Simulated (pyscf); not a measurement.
Structures and frequencies: ωB97X-D3(BJ)/def2-SVP in PySCF. The separated product F–Si(F)(O–SiH₃)–O–SiH₃ is floppy and keeps two small imaginary frequencies (27i and 23i cm⁻¹), so it is not a confirmed minimum.

Question: PBE/def2-TZVP puts the barrier of HO–Si(F)(O–SiH₃)–O–SiH₃ + HF + H₂O → F–Si(F)(O–SiH₃)–O–SiH₃ + H₂O + H₂O (multi-bond step; singlet surface; O–Si, F–H, H–O broken, F–Si, H–O, H–O formed) at -25.2 kJ/mol and the reaction energy at -37.7 kJ/mol, from the separated reactants. What do PBE0-D3(BJ)/def2-TZVP, M06-2X/def2-TZVP, ωB97M-D3(BJ)/def2-TZVP give on the same structures?

Answer: PBE0-D3(BJ): ΔE‡ = -25.7 kJ/mol, ΔE = -35.9 kJ/mol; M06-2X: ΔE‡ = -26.1 kJ/mol, ΔE = -36.0 kJ/mol; ωB97M-D3(BJ): ΔE‡ = -16.7 kJ/mol, ΔE = -37.5 kJ/mol. PBE's barrier matches one of them and lies within 8.5 kJ/mol of the others. Its reaction energy matches one of them and lies within 1.9 kJ/mol of the others. On the reactant side the descent ends in a bound adduct, 75.5 kJ/mol under the separated species and 60.7 kJ/mol under the saddle at ωB97X-D3(BJ)/def2-TZVP. On the product side the descent ends in an adduct with a O–Si contact (not fully relaxed), 42.0 kJ/mol under the separated species and 61.7 kJ/mol under the saddle at ωB97X-D3(BJ)/def2-TZVP. At PBE, PBE0-D3(BJ), M06-2X, ωB97M-D3(BJ) the saddle lies under the separated reactants, which points to a path from their complex (located at ωB97X-D3(BJ) alone). What is counted as broken (O–Si) persists as a longer contact in the product adduct; parting that adduct is a step of its own. One saddle was located; it need not be the lowest between these sides.
